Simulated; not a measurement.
Task: the interaction energy of a dimer with the counterpoise correction of CH₄FN, SMILES NCF, with the program's Python interface. Give the script and its output. Settings (for the species named): B3LYP, def2-SVP basis, multiplicity 1, D3BJ dispersion.

```yaml
atoms:
  - { symbol: N, position_ang: [-0.4317, -0.1824, -0.7857] }
  - { symbol: C, position_ang: [0.4555, -0.1381, 0.2984] }
  - { symbol: F, position_ang: [-0.0861, 0.6921, 1.2272] }
  - { symbol: H, position_ang: [-1.3084, -0.3984, -0.4136] }
  - { symbol: H, position_ang: [-0.6041, 0.8269, -1.0952] }
  - { symbol: H, position_ang: [0.5739, -1.1169, 0.7293] }
  - { symbol: H, position_ang: [1.4622, 0.2488, -0.0060] }
```

The script, `dimer_ch4fn.py`:
```python
'''Interaction energy of two CH4FN molecules, with the counterpoise correction.'''

import dft as az

FIRST = [
    ('N', (-0.4405, -0.1727, -0.7792)),
    ('C', (0.4467, -0.1284, 0.3049)),
    ('F', (-0.0949, 0.7018, 1.2337)),
    ('H', (-1.3172, -0.3887, -0.4071)),
    ('H', (-0.6129, 0.8366, -1.0887)),
    ('H', (0.5651, -1.1072, 0.7358)),
    ('H', (1.4534, 0.2585, 0.0005)),
]
SECOND = [
    ('N', (-0.8883, 2.6601, -3.7825)),
    ('C', (-0.0045, 3.7419, -3.6688)),
    ('F', (1.2546, 3.2324, -3.6546)),
    ('H', (-0.5826, 2.1359, -4.5476)),
    ('H', (-0.6609, 1.9807, -2.9882)),
    ('H', (-0.1061, 4.4024, -4.5121)),
    ('H', (-0.1819, 4.3244, -2.728)),
]

def energy(atoms, ghosts=()):
    molecule = az.Crystal.molecule()
    for symbol, xyz in atoms:
        molecule = molecule.atom(symbol, xyz)
    calc = (
        molecule.calculation()
        .basis(gaussian='def2-SVP')
        .functional('B3LYP', dispersion='d3bj')
    )
    deck = calc.input()
    if ghosts:
        deck = deck.set(az.key.basis.gaussian.ghost_atoms, [{'symbol': s, 'position_ang': list(xyz)} for s, xyz in ghosts])
    return az.Session.from_dict(deck).plan().execute().report['free_energy_ev']

# monomers in their own basis and in the basis of the dimer
both = energy(FIRST + SECOND)
alone = energy(FIRST) + energy(SECOND)
ghosted = energy(FIRST, SECOND) + energy(SECOND, FIRST)
print(f'dimer {both:.6f} eV')
print(f'interaction, uncorrected   {23.060548 * (both - alone):8.3f} kcal/mol')
print(f'interaction, counterpoise  {23.060548 * (both - ghosted):8.3f} kcal/mol')
print(f'basis-set superposition    {23.060548 * (alone - ghosted):8.3f} kcal/mol')
```

```console
$ python dimer_ch4fn.py
dimer -10609.672867 eV
interaction, uncorrected     -0.760 kcal/mol
interaction, counterpoise    -0.301 kcal/mol
basis-set superposition       0.459 kcal/mol
```

Uncorrected it is -0.760 kcal/mol, with the counterpoise correction -0.301 kcal/mol; the difference, 0.46 kcal/mol, is the superposition error.

Caveats:
- Total energies depend on the basis set; only differences at equal settings carry meaning.
- The dimer is a generated trial pose of unrelaxed monomers, not a minimum, so the figure is no binding energy, and the basis set is small.
- b3lyp holds the VWN-RPA fit, as in Gaussian; the form of ORCA and Turbomole is b3lyp5.
- It ran for 9.4 s on 1 thread of Arm Neoverse V2, with other jobs on the host, peak memory 0.28 GiB.
